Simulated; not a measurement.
Correlation energies of C2H2FN, SMILES `NC#CF` by basis set

Cartesian coordinates in Å:
```
N -0.856 -0.627 -0.455
C 0.141 0.040 0.171
C 1.013 0.586 0.776
F 1.951 1.174 1.423
H -0.566 -1.102 -1.297
H -1.683 -0.071 -0.618
```

Charge 0, multiplicity 1. The geometry is a stationary point of PBE0-D4/def2-TZVP. It is one conformer, not always the lowest. Frozen core, restricted reference, the Gaussian-basis code of the program. CBS rows extrapolate triple and quadruple zeta; past MP2 they add the triple-zeta difference.

| basis | HF (Eh) | MP2 corr. |
| --- | --- | --- |
| def2-SVP | -230.49317 | -0.59600 |
| def2-TZVPP | -230.77063 | -0.75247 |
| def2-QZVPP | -230.78074 | -0.81132 |

Question: Estimate the CCSD correlation energy and the (T) correction in each basis where they were run (hartree).

Answer: 
| basis | CCSD corr. | (T) |
| --- | --- | --- |
| def2-SVP | -0.61543 | -0.01898 |
| def2-TZVPP | -0.76331 | -0.03199 |
| CBS(def2) | -0.86576 | as TZ |

Wall times of runs on this molecule (6 atoms): PBE0-D4/def2-SVP single point, 0.35 s; PBE0-D4/def2-TZVP vibrational analysis, 45 s. They ran on 2 threads of Intel Xeon 6975P-C. The hosts were shared, so the times are rough. The program was a development build.
